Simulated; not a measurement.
The input, for the program:

```yaml
crystal:
  periodic: [false, false, false]
  atoms:
    - {symbol: Si, position_ang: [0.000000, 0.000000, 0.000000]}
    - {symbol: C, position_ang: [0.000000, 0.000000, 2.245000]}
basis:
  gaussian: {orbitals: "6-31G*"}
magnetization: {spin_polarized: true, initial_magnetization: 0}
correlation: {method: ccsdt_q, electrons: valence}
scf: {lower_state_search: light}
```

```sh
$ dft run in.yaml --threads 1 --pin off --events-out ev --progress --plain --max-ram 2393MiB
```

Output:

```
546 factors; integrals over basis functions are off by at most 1.4e-7 eV
mean field evaluation 1: about -8883.2686 eV, gradient 5.6e0 eV
mean field evaluation 2: about -8883.2814 eV, gradient 5.6e0 eV
mean field evaluation 4: about -8883.6184 eV, gradient 1.4e0 eV
mean field evaluation 8: about -8883.6635 eV, gradient 2.2e-1 eV
mean field evaluation 16: about -8884.0069 eV, gradient 2.1e0 eV
mean field evaluation 32: about -8885.6455 eV, gradient 2.2e-4 eV
mean field evaluation 64: about -8885.0461 eV, gradient 3.5e-6 eV
mean field evaluation 96: about -8883.6848 eV, gradient 3.1e0 eV
mean field evaluation 128: about -8885.2135 eV, gradient 3.3e0 eV
mean field evaluation 160: about -8885.0642 eV, gradient 1.3e-6 eV
...
cycle  18  -6.13656200 eV  change   -2.1e-4 eV  update   1.3e-4
cycle  19  -6.13645659 eV  change    1.1e-4 eV  update   8.0e-5
cycle  20  -6.13638869 eV  change    6.8e-5 eV  update   5.4e-5
cycle  21  -6.13639548 eV  change   -6.8e-6 eV  update   2.7e-5
cycle  22  -6.13642289 eV  change   -2.7e-5 eV  update   1.2e-5
cycle  23  -6.13642440 eV  change   -1.5e-6 eV  update   6.9e-6
cycle  24  -6.13642717 eV  change   -2.8e-6 eV  update   4.1e-6
cycle  25  -6.13641789 eV  change    9.3e-6 eV  update   2.3e-6
cycle  26  -6.13641373 eV  change    4.2e-6 eV  update   1.2e-6
cycle  27  -6.13641279 eV  change    9.4e-7 eV  update   6.3e-7
perturbative correction -0.12311721 eV, -0.0045244741 hartree
WARN: the results are in doubt because among natural orbitals full CI differs from the method by +0.443 eV
Total energy: -8890.69986473 eV, -326.7271936958 hartree
In doubt: among natural orbitals full CI differs from the method by +0.443 eV
```

Ran on 1 thread of Arm Neoverse V2, shared host: 17 s wall, 0.16 GiB peak host memory.
